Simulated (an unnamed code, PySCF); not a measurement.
This unnamed-code input computes a CCSD(T)/cc-pVDZ energy:

Unnamed-code input:
```yaml
crystal:
  periodic: [false, false, false]
  atoms:
    - {symbol: C, position_ang: [0.00050689, -0.00132078, 0.55496514]}
    - {symbol: F, position_ang: [-0.01645668, 1.26857246, -0.12029224]}
    - {symbol: F, position_ang: [1.10642385, -0.61968926, -0.12581178]}
    - {symbol: F, position_ang: [-1.09030510, -0.64800268, -0.12387274]}
basis:
  gaussian:
    orbitals: cc-pVDZ
total_charge: -1
magnetization: {spin_polarized: false}
correlation: {method: ccsd_t, electrons: outside_noble_gas}
```

Q: Write an input for the same energy in PySCF and say what it gives.

A: 
```python
from pyscf import gto, scf, mp, cc as ccmod

mol = gto.M(
    atom='''
    C     0.00050689   -0.00132078    0.55496514
    F    -0.01645668    1.26857246   -0.12029224
    F     1.10642385   -0.61968926   -0.12581178
    F    -1.09030510   -0.64800268   -0.12387274
    ''',
    basis='cc-pvdz',
    charge=-1,
    spin=0,
    verbose=4,
)

mf = scf.RHF(mol)
mf.conv_tol = 1e-10
mf.max_cycle = 100
mf.kernel()
mp2 = mp.MP2(mf, frozen=4).run()
cc = ccmod.CCSD(mf, frozen=4)
cc.max_cycle = 100
cc.kernel()
et = cc.ccsd_t()
print(f'E(CCSD(T)) = {cc.e_tot + et:.9f}')
```
It gives -336.85709 Eh, and the unnamed code -336.85708 Eh, a difference of 0.01 mEh.

It need not be the lowest isomer of its formula. Whether it binds its extra electron was not tested at this geometry.
